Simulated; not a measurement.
in.yaml

```yaml
crystal:
  periodic: [false, false, false]
  atoms:
    - {symbol: S, position_ang: [0.000000, 0.000000, 1.144937]}
    - {symbol: C, position_ang: [0.000000, 1.233876, -0.046290]}
    - {symbol: C, position_ang: [0.000000, -1.233876, -0.046290]}
    - {symbol: C, position_ang: [0.000000, 0.709173, -1.317138]}
    - {symbol: C, position_ang: [0.000000, -0.709173, -1.317138]}
    - {symbol: H, position_ang: [0.000000, 2.275343, 0.247168]}
    - {symbol: H, position_ang: [0.000000, -2.275343, 0.247168]}
    - {symbol: H, position_ang: [0.000000, 1.321934, -2.212047]}
    - {symbol: H, position_ang: [0.000000, -1.321934, -2.212047]}
basis:
  gaussian: {orbitals: "cc-pV(T+d)Z.json"}
correlation: {active_space: {ras: {orbitals: [13, 0, 193], electrons: 26, max_holes: 2, max_particles: 2}, fixed_orbitals: true}}
```

```sh
$ dft run in.yaml --threads 1 --pin off --events-out ev --progress --plain --max-ram 3968MiB --backend cpu
```

The program prints:

```
1243 factors; integrals over basis functions are off by at most 1.1e-3 eV
mean field evaluation 1: about -15000.0968 eV, gradient 3.4e1 eV
mean field evaluation 2: about -15000.4978 eV, gradient 3.3e1 eV
mean field evaluation 4: about -15003.7522 eV, gradient 4.8e0 eV
mean field evaluation 8: about -15003.8479 eV, gradient 4.3e-1 eV
mean field evaluation 16: about -15003.8498 eV, gradient 1.4e-6 eV
mean field -15003.84979271 eV, -551.3813099074 hartree, gradient 1.4e-6 eV, S^2 0.000000; 0 other end points of the search recorded, 0 dependent functions left out
reference -15003.84979271 eV, -551.3813099074 hartree; 22, 22 occupied and 193, 193 virtual orbitals, 1243 factors
Error: with its integrals the run needs 4.43 GiB of memory, and 3.87 GiB are given
refused for memory
```

The run gave no result to rely on (out of memory).

Ran on 1 thread of AMD EPYC 7R13, shared host: 4.7 s wall, 0.46 GiB peak host memory.
